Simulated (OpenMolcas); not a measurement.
# A workflow on triplet BH3, part 2 of 2

OpenMolcas 26.06.

### Step 5. A single-point energy at SC-NEVPT2(2,2)/3-21G (run 4)

Input file step4.inp:

```
* BH3 NEVPT2

&GATEWAY
  BASLIB=$CurrDir
  COORD
  4
  angstrom
  B        0.000060       0.000030      -0.001400
  H        1.163870      -0.030320       0.015280
  H       -0.555340       1.023410      -0.018650
  H       -0.608600      -0.993120       0.004770
  BASIS=3-21G
  GROUP=NoSym

&SEWARD

&RASSCF
  FILEORB=$CurrDir/step2.RasOrb
  SPIN=3
  NACTEL=2 0 0
  INACTIVE=3
  RAS2=2
  ORBLISTING=Nothing

&CASPT2
  SC-NEVPT2
  FROZEN=1
```

The basis set 3-21G is read from a file made from the Basis Set Exchange's data (not shown).

Launch:

```bash
$ export MOLCAS_MEM=1860
$ pymolcas step4.inp > step4.log
```

Output:

```text
--- Start Module: gateway ---

                                              &GATEWAY

                       available to each process: 1.9 GB of memory, 1 thread

 Basis Set     1 Label: B.3-21G
 Basis set is read from library:.
 basistype.tbl is not found

 Basis Set     2 Label: H.3-21G
 Basis set is read from library:.
 basistype.tbl is not found

++    Symmetry information:
      ---------------------

                    Character Table for C1

                             E
                    a        1  x, y, xy, Rz, z, xz, Ry, yz, Rx, I
--

++    Basis set information:
      ----------------------

      Basis set label: B.3-21G.........

      Electronic valence basis set:
      ------------------
      Associated Effective Charge   5.000000 au
      Associated Actual Charge      5.000000 au
      Nuclear Model: Point charge

      Shell  nPrim  nBasis  Cartesian Spherical Contaminant
         s       6       3        X
         p       3       2        X

      Basis set label: H.3-21G.........

      Electronic valence basis set:
      ------------------
      Associated Effective Charge   1.000000 au
      Associated Actual Charge      1.000000 au
      Nuclear Model: Point charge

      Shell  nPrim  nBasis  Cartesian Spherical Contaminant
         s       3       2        X
--

++    Molecular structure info:
      -------------------------

                    ************************************************
                    **** Cartesian Coordinates / bohr, angstrom ****
                    ************************************************

     Center  Label                x              y              z                     x              y              z
        1      B1               0.000113       0.000057      -0.002646              0.000060       0.000030      -0.001400
        2      H2               2.199396      -0.057296       0.028875              1.163870      -0.030320       0.015280
        3      H3              -1.049441       1.933965      -0.035243             -0.555340       1.023410      -0.018650
        4      H4              -1.150087      -1.876725       0.009014             -0.608600      -0.993120       0.004770

                    ***************************************
                    *    InterNuclear Distances / bohr    *
                    ***************************************

               1 B1            2 H2            3 H3            4 H4
    1 B1       0.000000
    2 H2       2.200256        0.000000
    3 H3       2.200597        3.811059        0.000000
    4 H4       2.201228        3.811791        3.812275        0.000000

                    *******************************************
                    *    InterNuclear Distances / angstrom    *
                    *******************************************

               1 B1            2 H2            3 H3            4 H4
    1 B1       0.000000
    2 H2       1.164325        0.000000
    3 H3       1.164506        2.016725        0.000000
    4 H4       1.164840        2.017113        2.017369        0.000000

                    **************************************
                    *    Valence Bond Angles / degree    *
                    **************************************
                          Atom centers                 Phi
                      2 H2       1 B1       3 H3       119.99
                      2 H2       1 B1       4 H4       120.00
                      3 H3       1 B1       4 H4       120.01
--

            Nuclear Potential Energy              7.60308191 au

--- Stop Module: gateway /rc=_RC_ALL_IS_WELL_ ---

--- Start Module: seward ---

                                              &SEWARD

                       available to each process: 1.9 GB of memory, 1 thread

               SEWARD will generate:
                  Multipole Moment integrals up to order  2
                  Kinetic Energy integrals
                  Nuclear Attraction integrals (point charge)
                  One-Electron Hamiltonian integrals
                  Velocity integrals
                  Orbital angular momentum around (  0.0001   0.0000  -0.0019 )
                  Velocity quadrupole around (  0.0001   0.0000  -0.0019 )
                  Two-Electron Repulsion integrals

                   Integrals are discarded if absolute value <: 1.00E-14
                   Integral cutoff threshold is set to       <: 1.00E-16

            Nuclear Potential Energy              7.60308191 au

      Basis set specifications :
      Symmetry species         a
      Basis functions           15

--- Stop Module: seward /rc=_RC_ALL_IS_WELL_ ---

--- Start Module: rasscf ---

                                              &RASSCF

                       available to each process: 1.9 GB of memory, 1 thread

      Header of the ONEINT file:
      --------------------------

      OrdInt status: non-squared

      Cartesian coordinates in angstrom:
      -----------------------------------------------------
      No.  Label        X            Y            Z
      -----------------------------------------------------
       1   B1         0.00006000   0.00003000  -0.00140000
       2   H2         1.16387000  -0.03032000   0.01528000
       3   H3        -0.55534000   1.02341000  -0.01865000
       4   H4        -0.60860000  -0.99312000   0.00477000
      -----------------------------------------------------
      Nuclear repulsion energy =    7.60308191

++    Wave function specifications:
      -----------------------------

      Number of closed shell electrons           6
      Number of electrons in active shells       2
      Max number of holes in RAS1 space          0
      Max nr of electrons in RAS3 space          0
      Number of inactive orbitals                3
      Number of active orbitals                  2
      Number of secondary orbitals              10
      Spin quantum number                      1.0
      State symmetry                             1
--

++    Orbital specifications:
      -----------------------

      Symmetry species                           1
                                                 a
      Frozen orbitals                            0
      Inactive orbitals                          3
      Active orbitals                            2
      RAS1 orbitals                              0
      RAS2 orbitals                              2
      RAS3 orbitals                              0
      Secondary orbitals                        10
      Deleted orbitals                           0
      Number of basis functions                 15
--

++    CI expansion specifications:
      ----------------------------

      Number of CSFs                             1
      Number of determinants                     1
      Number of root(s) required                 1
      Root chosen for geometry opt.              1
      CI root used                               1

      highest root included in the CI            1
      max. size of the explicit Hamiltonian      1
--

++    Optimization specifications:
      ----------------------------

      RASSCF algorithm: Conventional
      Maximum number of macro iterations       200
      Maximum number of SX iterations          100
      Threshold for RASSCF energy            1.000E-08
      Threshold for max MO rotation          1.000E-01
      Threshold for max BLB element          1.000E-04
      Level shift parameter                  5.000E-01
      Make Quasi-Newton update
--

      The MO-coefficients are taken from the file:
      step2.RasOrb
      Title: RASSCF average (pseudo-natural) orbitals

      Total molecular charge    0.00

      ************************************************************************************************************************
      *                                            Wave function control section                                             *
      ************************************************************************************************************************

                                         RASSCF iterations: Energy and convergence statistics
                                         ----------------------------------------------------

          iter iter root      energy       change     param      element    value   shift minimum  type update hh:mm:ss
 Nr of preliminary CI iterations:   1
        1   1    3    1   -26.02984172    0.00E+00   3.38E-05    2   9 1 -1.72E-05   0.38   0.00    SX    NO    0:00:00
        2   1    3    1   -26.02984172   -1.96E-09   3.14E-05    3   4 1  1.56E-05   0.38   0.00    SX    NO    0:00:00
        3   1    3    1   -26.02984172   -1.20E-09   2.92E-05    3   4 1  1.45E-05   0.38   0.00    SX    NO    0:00:00
        4   1    3    1   -26.02984172   -9.17E-10   2.72E-05    3   4 1  1.35E-05   0.38   0.00    SX    NO    0:00:00
      Convergence after  4 iterations
        5   1    3    1   -26.02984172   -7.60E-10   2.72E-05    3   4 1  1.25E-05   0.38   0.00    SX    NO    0:00:00

      ************************************************************************************************************************
                                                      Wave function printout:
                       occupation of active orbitals, and spin coupling of open shells (u,d: Spin up or down)
      ************************************************************************************************************************

      Note: transformation to natural orbitals
      has been made, which may change the order of the CSFs.

      printout of CI-coefficients larger than  0.05 for root  1
      energy=     -26.029842
      conf/sym  11     Coeff  Weight
             1  uu   1.00000 1.00000

      Natural orbitals and occupation numbers for root  1
      sym 1:   1.000000   1.000000

      ************************************************************************************************************************
      *                                                    Final results                                                     *
      ************************************************************************************************************************

++    Final optimization conditions:
      ------------------------------

      Average CI energy                             -26.02984172
      RASSCF energy for state  1                    -26.02984172
      Super-CI energy                                -0.00000000
      RASSCF energy change                           -0.00000000
      Max change in MO coefficients               1.022E-05
      Max non-diagonal density matrix element     2.716E-05
      Maximum BLB matrix element                  1.253E-05
      (orbital pair   3,   4 in symmetry   1)
      Norm of electronic gradient            1.432E-05
--

      Final state energy(ies):
      ------------------------

::    RASSCF root number  1 Total energy:    -26.02984172
      Von Neumann Entropy (Root   1) =  1.00000

      Mulliken population analysis for root number:  1
      -----------------------------------------------

++    Molecular charges:
      ------------------

      Mulliken charges per centre
      ---------------------------

                B1      H2      H3      H4
      Total    5.3934  0.7304  0.9380  0.9381

      N-E     -0.3934  0.2696  0.0620  0.0619

      Total electronic charge=    8.000000

      Total            charge=   -0.000000
--

      Expectation values of various properties for root number:  1
      -----------------------------------------------------------

++    Molecular properties:
      ---------------------

      Charge (e):
                      =   -0.0000
      Dipole Moment (debye):
      Origin of the operator (angstrom)=    0.0000    0.0000   -0.0010
                   X=  1.6171E+00               Y= -4.1430E-02               Z=  2.7610E-02           Total=  1.6178E+00
      Quadrupole Moment (debye*angstrom):
      Origin of the operator (angstrom)=    0.0000    0.0000   -0.0010
                  XX= -6.1283E+00              XY= -9.0305E-02              XZ=  6.3854E-02              YY= -9.5652E+00
                  YZ= -1.7924E-02              ZZ= -1.0965E+01
      In traceless form (debye*angstrom)
                  XX=  4.1370E+00              XY= -1.3546E-01              XZ=  9.5781E-02              YY= -1.0183E+00
                  YZ= -2.6886E-02              ZZ= -3.1186E+00
--

      Mulliken spin population analysis for root number:  1
      ---------------------------------------------------

++    Molecular charges:
      ------------------

      Mulliken spin population per centre
      ---------------------------

                B1      H2      H3      H4
      Total    1.2902  0.5941  0.0579  0.0578

      Total electronic spin=    2.000000
--

      Average orbitals are written to the RASORB file
      Natural orbitals for root   1 are written to the RASORB.1 file
      Spin density orbitals for root   1 are written to the SPDORB.1 file

--- Stop Module: rasscf /rc=_RC_ALL_IS_WELL_ ---

--- Start Module: caspt2 ---

                                              &CASPT2

                       available to each process: 1.9 GB of memory, 1 thread

 ###############################################################################
 ###    WARNING: User changed nr of frozen orbitals.                         ###
 ###############################################################################

++    Wave function specifications:
      -----------------------------

      Number of closed shell electrons           4
      Number of electrons in active shells       2
      Max number of holes in RAS1 space          0
      Max number of electrons in RAS3 space      0
      Number of inactive orbitals                2
      Number of active orbitals                  2
      Number of secondary orbitals              10
      Spin quantum number                      1.0
      State symmetry                             1
      Number of CSFs                             1
      Number of CASSCF root(s) available         1
      NEVPT2 state passed to geometry opt.       1
      A file JOBMIX will be created
      This is a high spin open shell RHF reference function
--

++    Orbital specifications:
      -----------------------

      Symmetry species                           1
                                                 a
      Frozen orbitals                            1
      Inactive orbitals                          2
      Active orbitals                            2
      Secondary orbitals                        10
      Deleted orbitals                           0
      Number of basis functions                 15
--

++    NEVPT2 specifications:
      ----------------------

      Type of calculation                        SS-NEVPT2
      Internal contraction for energies          partially and strongly contracted
                                                 (PC-NEVPT2 and SC-NEVPT2)
      Denominator threshold for SC-NEVPT2        1.00E-09
      Fock operator                              state-specific
      0th-order Hamiltonian                      DYALL
      IPEA shift                                 0.00
      Real shift                                 0.00
      Imaginary shift                            0.00
      The input orbitals will be transformed to quasi-canonical
--

--------------------------------------------------------------------------------
 Estimated memory requirements:
  POLY3 :                   250042
  RHS:                      250835
  SIGMA :                   250880
  PRPCTL:                        0
 Available workspace:    232491907

++ NEVPT2 computation for group   1

********************************************************************************
 Multi-State initialization phase begins for group   1
--------------------------------------------------------------------------------
********************************************************************************
 Compute H0 matrices for state    1
--------------------------------------------------------------------------------
--------------------------------------------------------------------------------
 H0 matrices have been computed.

********************************************************************************
  NEVPT2 EQUATION SOLUTION
--------------------------------------------------------------------------------
 ###############################################################################
 ###    Location: AixRd                                                      ###
 ###    File: LUCIEX                                                         ###
 ###    Premature abort while reading buffer from disk                       ###
 ###    End of file reached                                                  ###
 ###############################################################################

--- Stop Module: caspt2 /rc=-6 ---

.########################.
.# Non-zero return code #.
.########################.

    Timing: Wall=1.45 User=1.16 System=0.28
```

It took 1.7 s on 1 thread of Arm Neoverse V1, shared host; peak memory 0.37 GiB.

The job broke off with an error.

### Step 6. A single-point energy at MRCI(2,2)/3-21G (run 5)

Input file step5.inp:

```
* BH3 MRCI

&GATEWAY
  BasLib=$CurrDir
  Coord
  4
  angstrom
  B        0.000060       0.000030      -0.001400
  H        1.163870      -0.030320       0.015280
  H       -0.555340       1.023410      -0.018650
  H       -0.608600      -0.993120       0.004770
  Basis=3-21G
  Group=NoSym

&SEWARD

&RASSCF
  FileOrb=$CurrDir/step2.RasOrb
  Spin=3
  Nactel=2 0 0
  Inactive=3
  Ras2=2
  OrbListing=Nothing

&MOTRA
  LumOrb
  Frozen=1

&GUGA
  Electrons=6
  Spin=3
  Inactive=2
  Active=2
  CIAll=1

&MRCI
  SDCI
```

The basis set 3-21G is read from a file made from the Basis Set Exchange's data (not shown).

Launch:

```bash
$ export MOLCAS_MEM=1860
$ pymolcas step5.inp > step5.log
```

Output, shortened:

```text
--- Start Module: gateway ---
[...]
--- Stop Module: gateway /rc=_RC_ALL_IS_WELL_ ---
[...]
      Basis functions           15
[...]
      Number of active orbitals                  2
[...]
      Spin quantum number                      1.0
[...]
      Active orbitals                            2
[...]
      Number of CSFs                             1
[...]
      Number of root(s) required                 1
[...]
      Convergence after  4 iterations
[...]
      printout of CI-coefficients larger than  0.05 for root  1
      energy=     -26.029842
      conf/sym  11     Coeff  Weight
             1  uu   1.00000 1.00000
      Natural orbitals and occupation numbers for root  1
      sym 1:   1.000000   1.000000
      ************************************************************************************************************************
      *                                                    Final results                                                     *
[...]
::    RASSCF root number  1 Total energy:    -26.02984172
[...]
      Dipole Moment (debye):
      Origin of the operator (angstrom)=    0.0000    0.0000   -0.0010
                   X=  1.6171E+00               Y= -4.1430E-02               Z=  2.7610E-02           Total=  1.6178E+00
      Quadrupole Moment (debye*angstrom):
[...]
      *** WARNING: Default frozen orbitals is overwritten by user input.
      *** Default values:   1
[...]
--- Start Module: guga ---
[...]
--- Stop Module: guga /rc=_RC_ALL_IS_WELL_ ---
--- Start Module: mrci ---
[...]
       (But an ACPF correction will be computed)
       USE THE DEFAULT ACPF G-VALUE GFAC=  0.33333333333333331
[...]
                      CI ENERGY:   -26.09989770
[...]
                ACPF CORRECTION:    -0.00267515
[...]
      Total electronic charge=    8.000000
      Total            charge=   -0.000000
[...]
     ACPF CORRECTION:     -0.00267515
[...]
  CI State   1     Total energy:    -26.09989770     QDav:     -0.00409084     QACPF:     -0.00267515
[...]
--- Stop Module: mrci /rc=_RC_ALL_IS_WELL_ ---
[...]
```

Run time: 1.8 s. Hardware: 1 thread of Arm Neoverse V1, shared host; peak memory 0.37 GiB.

### Step 7. What came out

What follows sums up all 2 parts.

| quantity | value |
| --- | --- |
| run 1, UHF/3-21G: total energy | -26.03261 Eh |
| run 1, UHF/3-21G: dipole moment | 1.54 D |
| run 1, UHF/3-21G: HOMO energy (highest over α and β) | -7.95 eV |
| run 1, UHF/3-21G: LUMO energy (lowest over α and β) | -3.00 eV |
| run 1, UHF/3-21G: ⟨S²⟩ | 2.007 |
| run 2, CASSCF(2,2)/3-21G: total energy | -26.02984 Eh |
| run 2, CASSCF(2,2)/3-21G: dipole moment (CASSCF density) | 1.62 D |
| run 3, CASPT2(2,2)/3-21G: total energy | -26.08174 Eh |
| run 3, CASPT2(2,2)/3-21G: dipole moment (CASSCF density) | 1.62 D |
| run 5, MRCI(2,2)/3-21G: total energy | -26.09990 Eh |
| run 5, MRCI(2,2)/3-21G: dipole moment (CASSCF density) | 1.62 D |
| run 4, SC-NEVPT2(2,2)/3-21G | no result (crashed) |

Mulliken charges (run 5, MRCI(2,2)/3-21G) of the CASSCF density run from -0.39 on B1 to +0.27 on H2; they depend strongly on the basis. 1 of the 5 runs did not end normally.
